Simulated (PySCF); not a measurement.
**CHFO (formyl fluoride): levels of theory compared**

Wanted: a comparison of 6 runs (B3LYP/STO-3G, M06-2X/STO-3G, PBE/STO-3G, SVWN5/STO-3G, UMP2/STO-3G, NEVPT2(2,2)/STO-3G) of CHFO (formyl fluoride). Input form: a Python script.

Program for the calculation: PySCF 2.14.0.

## 1. Starting point

CHFO: 4 atoms, total charge 0, spin state singlet. As SMILES, `O=CF`. The C2–F3 distance was set to 1.610 Å, away from the relaxed value.

Bond lengths: O1–C2 1.171 Å, C2–H4 1.098 Å. Angles: O1–C2–H4 129.0°. A long bond or contact: C2–F3 1.610 Å.

## 2. The energy at B3LYP/STO-3G (run 1)

input.py

```python
from pyscf import gto, dft

molecule = gto.M(
    atom='''
O   -1.016499   0.428855   0.870835
C   -0.176559   0.306175   0.063785
F    0.584370  -1.090860  -0.181350
H    0.228231   1.054345  -0.630705
''',
    verbose=4,
    max_memory=1860,
    charge=0,
    spin=0,
    basis='sto-3g',
)

myscf = dft.RKS(molecule, xc='b3lyp')
myscf.conv_tol = 1e-10
myscf.grids.level = 5
myscf.kernel()
if not myscf.converged:
    myscf = myscf.newton().run(myscf.mo_coeff, myscf.mo_occ)

e_final = myscf.e_tot
print('E(%s) = %.9f' % ('B3LYP', e_final))
```

The run is started by

```bash
$ OMP_NUM_THREADS=1 python input.py
```

What it wrote:

```text
PySCF version 2.14.0

[... 72 lines left out ...]
converged SCF energy = -210.729366394277
E(B3LYP) = -210.729366394
```

It took 3.9 s on 1 thread of Arm Neoverse N1, shared host; peak memory 0.18 GiB.

## 3. A single-point energy at M06-2X/STO-3G (run 2)

job.py

```python
from pyscf import gto, dft

mol = gto.M(
    atom=[
    ('O', (-1.016499, 0.428855, 0.870835)),
    ('C', (-0.176559, 0.306175, 0.063785)),
    ('F', (0.584370, -1.090860, -0.181350)),
    ('H', (0.228231, 1.054345, -0.630705)),
],
    max_memory=1860,
    charge=0,
    verbose=3,
    basis='sto-3g',
)

ks = dft.RKS(mol, xc='m06-2x')
ks.grids.level = 5
ks.conv_tol = 1e-10
ks.kernel()
if not ks.converged:
    ks = ks.newton().run(ks.mo_coeff, ks.mo_occ)

etot = ks.e_tot
print(f'total energy: {etot:.8f} hartree')
```

The run is started by

```bash
$ OMP_NUM_THREADS=1 python job.py
```

What it wrote:

```text
converged SCF energy = -210.735598706848
total energy: -210.73559871 hartree
```

It took 4.8 s on 1 thread of Arm Neoverse N1, shared host; peak memory 0.19 GiB.

Runs 3 to 5 aren't shown in full; the table further down has their settings and results.

## 4. A single-point energy at NEVPT2(2,2)/STO-3G (run 6)

mol.xyz

```xyz
4
CHFO
O     -1.016499     0.428855     0.870835
C     -0.176559     0.306175     0.063785
F      0.584370    -1.090860    -0.181350
H      0.228231     1.054345    -0.630705
```

run.py

```python
import numpy
from pyscf import gto, scf, mp, mcscf, mrpt

mol = gto.M(
    atom='mol.xyz',
    verbose=4,
    charge=0,
    spin=0,
    max_memory=1860,
    basis='sto-3g',
)

calc0 = scf.RHF(mol)
calc0.conv_tol = 1e-10
calc0.kernel()
if not calc0.converged:
    calc0 = calc0.newton().run(calc0.mo_coeff, calc0.mo_occ)

pt = mp.MP2(scf.addons.convert_to_uhf(calc0)).run()
noons, natorbs = mcscf.addons.make_natural_orbitals(pt)
print('natural occupations', numpy.round(noons[:40], 4))
cas = mcscf.CASSCF(calc0, 2, 2)
cas.fix_spin_(ss=0.0)
cas.natorb = True
cas.kernel(natorbs)
e_pt2 = mrpt.NEVPT(cas).kernel()
e_final = cas.e_tot + e_pt2
print('E = %.10f Eh' % e_final)
```

The run is started by

```bash
$ OMP_NUM_THREADS=1 python run.py
```

What it wrote:

```text
PySCF version 2.14.0

[... 60 lines left out ...]
converged SCF energy = -209.782462450569
[... 51 lines left out ...]
1-step CASSCF converged in   2 macro ( 12 JK   5 micro) steps
[... 12 lines left out ...]
CASSCF energy = -209.827397193697
[... 24 lines left out ...]
Nevpt2 Energy = -0.102972109340297
E = -209.9303693030 Eh
```

It took 1.3 s on 1 thread of Arm Neoverse N1, shared host; peak memory 0.12 GiB.

## 5. All runs side by side

```tsv
run	level	integration grid	frozen core orbitals	energy (Eh)	dipole moment (D) of the reference	HOMO energy (eV)	LUMO energy (eV)	wall time
1	B3LYP/STO-3G	5	–	-210.729366	1.29	-5.06	1.84	3.9 s
2	M06-2X/STO-3G	5	–	-210.735599	1.36	-7.31	3.48	4.8 s
3	PBE/STO-3G	5	–	-210.536077	1.18	-3.01	1.03	3.6 s
4	SVWN5/STO-3G	5	–	-209.196916	1.23	-2.94	1.00	2.7 s
5	UMP2/STO-3G	–	3	-209.918128	1.50	-9.50	7.50	1.2 s
6	NEVPT2(2,2)/STO-3G	–	–	-209.930369	1.55	-9.85	7.37	1.3 s
```

## 6. What came out

| quantity | value |
| --- | --- |
| run 6: total energy | -209.93037 Eh |
| run 6: dipole moment (Hartree–Fock density) | 1.55 D |
| run 6: HOMO energy (Hartree–Fock orbitals) | -9.85 eV |
| run 6: LUMO energy (Hartree–Fock orbitals) | 7.37 eV |
| run 6: HOMO–LUMO gap (Hartree–Fock orbitals) | 17.22 eV |

**Reading.** Over runs 1, 2, 3, 4 the dipole moment (its size) runs from 1.18 D (PBE/STO-3G) to 1.36 D (M06-2X/STO-3G). Over runs 1, 2, 3, 4 the HOMO–LUMO gap runs from 3.94 eV (SVWN5/STO-3G) to 10.80 eV (M06-2X/STO-3G). Totals of different functionals can't be ranked against each other. In runs 1, 2, 3, 4, 5, 6 the basis is minimal, so the values are rough. All runs together took 17 s, the longest 4.8 s.
